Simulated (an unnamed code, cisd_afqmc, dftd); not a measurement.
System: CH4, charge 0, singlet. CH4 (methane, SMILES C).
B3LYP-D3(BJ)/def2-TZVP minimum from the unnamed code:
```
C
H 1 1.0892
H 1 1.0892 2 109.47
H 1 1.0892 2 109.47 3 120.00
H 1 1.0892 2 109.47 3 -120.00
```
Charge 0, spin multiplicity 1.

Wanted: enthalpy of formation at 298 K (by atomisation, with harmonic B3LYP-D3(BJ) thermal terms and the atoms' measured values of the G2/97 table; no spin-orbit terms), in kcal/mol. Radicals and triplets start from unrestricted determinants; spin-orbit coupling is neglected. Cores are frozen in correlated methods. Rows without X2C or -DK are non-relativistic. The Monte Carlo rows (phaseless AFQMC, CISD trial, step 0.005/hartree) carry one-sigma bars that omit the constraint's bias. Outlying blocks are dropped, and bars are widened where a walk drifts. Over all cases where full CI ran beside it in this data, AFQMC minus full CI had a median of +0.1 mEh and passed +0.4 mEh in a tenth of the cases. CBS(X,Y): correlation extrapolated as X^-3, Hartree-Fock from the larger set (Q,5: extrapolated as (X+1)exp(-9√X)). A bracket is a step between two methods taken in the basis named. Functionals run without relativity, which enters their misses. '+ core + X2C': CCSD(T) terms for core correlation (cc-pwCVTZ) and scalar relativity (cc-pVTZ-DK). For partners of very few electrons the exact lower level stands in for a higher one.

Measured: -17.8 kcal/mol, -74.5 kJ/mol (Active Thermochemical Tables 1.112 (ions: stationary electron), as tabulated in the package chemicals); atomic spin-orbit terms, which the calculations lack, would raise the computed values.

| level | program | enthalpy of formation at 298 K (kcal/mol) | error against that value |
|---|---|---|---|
| r2SCAN-D3(BJ)/def2-TZVPD | unnamed code + dftd3 | -15.9 | 1.9 |
| wB97X-V/def2-TZVPD | unnamed code | -15.8 | 2.0 |
| CCSD(T)/cc-pVTZ | unnamed code | -10.4 | 7.4 |
| CCSD(T)/CBS(cc-pVQZ,cc-pV5Z) | unnamed code | -16.6 | 1.2 |
| CCSDT(Q)/cc-pVDZ | unnamed code | 7.4 | 25.2 |
| CCSDT(Q)/cc-pVTZ | unnamed code | -10.4 | 7.4 |
| CCSDTQ/cc-pVDZ | unnamed code | 7.4 | 25.2 |
| AFQMC/CISD/cc-pVDZ | cisd_afqmc | 7.2 ± 0.2 | 25.0 |
| CCSD(T)/CBS(cc-pVQZ,cc-pV5Z) + [CCSDT(Q) - CCSD(T)]/cc-pVDZ + core + X2C | unnamed code | -17.7 | 0.1 |
| CCSD(T)/CBS(cc-pVQZ,cc-pV5Z) + [CCSDT(Q) - CCSD(T)]/cc-pVQZ + [CCSDTQ - CCSDT(Q)]/cc-pVDZ + core + X2C | unnamed code | -17.6 | 0.2 |
